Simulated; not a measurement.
Stretching the P1–H2 bond in PH3 (SMILES P) (multiplicity 1 held, fragments rigid). Energies count from the point at 1.419 Å.
Geometry at that point (charge 0, multiplicity 1):
```
atom    x (Å)    y (Å)    z (Å)
----  -------  -------  -------
P     -0.0010   0.0001   0.1282
H     -0.4809   1.0879  -0.6459
H      1.1907  -0.1237  -0.6315
H     -0.6944  -0.9657  -0.6460
```

U- levels take the lowest unrestricted solution at each point, which mixes spins at long bonds. Active spaces are followed from a long bond inwards. Full CI gives the lowest state of the spin. Curves can end on different states.

Cores are frozen in the correlated methods.

Codes used: the program. Each number belongs to the level named beside it.

Energies in kcal/mol.

| R (Å) | U-CCSD/6-31G | CASSCF(2,2)/6-31G | FIC-MRCISD on CASSCF(2,2)/6-31G | FCI/6-31G |
|---|---|---|---|---|
| 1.135 | 38.5 | 38.1 | 38.5 | 38.6 |
| 1.277 | 9.1 | 9.0 | 9.1 | 9.1 |
| 1.419 | 0.0 | 0.0 | 0.0 | 0.0 |
| 1.561 | 1.3 | 1.2 | 1.2 | 1.2 |
| 1.703 | 7.5 | 7.3 | 7.4 | 7.4 |
| 1.915 | 20.2 | 19.7 | 19.9 | 19.9 |
| 2.128 | 33.4 | 32.3 | 32.6 | 32.6 |
| 2.483 | 51.2 | 48.9 | 49.5 | 49.4 |
| 2.838 | 61.5 | 58.5 | 59.4 | 59.4 |
| 3.263 | 66.1 | 63.5 | 64.7 | 64.8 |
| 3.831 | 67.2 | 65.4 | 66.9 | 67.0 |
| 4.540 | 67.3 | 65.9 | 67.4 | 67.5 |

Doubts at one or more of the structures used: a spin-contaminated determinant (U-CCSD/6-31G); T1 above 0.05 (U-CCSD/6-31G).
